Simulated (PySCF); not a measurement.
Work out the structure from these simulated measurements.

Elements present: C, H, N and S. Monoisotopic mass: 72.9986 u.

| Item | Value |
| --- | --- |
| 1H NMR | chemical shifts (computed TMS as zero) by class: 2.88 (2 H), 2.33 (1 H) ppm [GIAO PBE0/pcSseg-1] |
| Valence photoelectron | vertical ionisation energy: 10.27 eV [ΔSCF CAM-B3LYP/def2-SVPD] |
| 13C NMR | chemical shifts (computed TMS as zero) by class: 121.8 (1 C), 13.8 (1 C) ppm [GIAO PBE0/pcSseg-1] |
| UV, strongest line | among the 10 lowest singlet transitions: S6 at 7.74 eV (160 nm, f = 0.039) [TDDFT CAM-B3LYP/def2-SVPD] |
| Rotational structure | rotational constants A, B, C: 23.197, 3.088, 2.815 GHz [PBE0-D3(BJ)/def2-SVP] |
| Triplet | lowest triplet excitation (Tamm–Dancoff): 4.94 eV [TDA CAM-B3LYP/def2-SVPD] |
| Dipole | 3.29 D [CAM-B3LYP/def2-SVPD] |
| UV, first state | lowest singlet excitation: 5.47 eV (227 nm, f = 0.000) [TDDFT CAM-B3LYP/def2-SVPD] |

Gas-phase values; electronic properties from PySCF, density fitting. Levels stand in brackets. Geometry: PBE0-D3(BJ)/def2-SVP, one conformer, isolated molecule. Each NMR value is the plain mean over a class of atoms that symmetry, rotation or inversion makes alike.

Task: Which formula fits the mass and the elements?

Result: C2H3NS (calculated 72.9986). No other formula that holds each of these elements comes within 0.0003 u with a fitting electron parity and a possible valence count.

Task: Propose a structure and show how it fits.

Result: Numbering: `[N:1]#[C:2][CH2:3][SH:4]`. Its formula, C2H3NS, gives 2 degrees of unsaturation: 0 rings and 2 π bonds in the structure found. 2 carbons fall into 2 classes; from least to most shielded: nitrile carbon [C2] (121.8 ppm), sp3 carbon bound to sulfur [C3] (13.8 ppm). Hydrogen classes from least to most shielded: 2 H on an sp3 carbon bound to sulfur, C3 (2.88 ppm, a mean of values up to 0.5 ppm apart in this geometry), 1 H on a thiol sulfur, S4 (2.33 ppm). The first electron is taken from the HOMO, whose largest Löwdin shares are 0.77 on the thiol sulfur, 0.10 on the sp3 carbon bound to sulfur and 0.06 on the S–H hydrogen. By its constants the optimised geometry is an asymmetric top. Structure: 2-sulfanylacetonitrile, `N#CCS`. Computed isomers that give other values at the same levels: `CN=C=S` (rotational constant A: 157.335 GHz; this holds for the one conformer computed); `CSC#N` (13C chemical shifts (computed TMS as zero) by class: 117.3 (1 C), 20.6 (1 C) ppm). The assignments are read from this structure; whether some other isomer fits the data as well wasn't checked.

Shape of the structure used: `[N:1]#[C:2][CH2:3][SH:4]`: H–S4–C3–C2 -65°.

Wall-clock times with 7 atoms in the input: PBE0/pcSseg-1 NMR shielding (2 runs), 3.6 to 4.3 s each; TDDFT CAM-B3LYP/def2-SVPD, 11 s; PBE0-D3(BJ)/def2-SVP geometry optimisation (2 runs), 8.6 to 22 s each. They ran on one thread of Intel Xeon Platinum 8375C (where recorded). Each time covers all that its run computed. Some hosts were shared, so the times are rough.
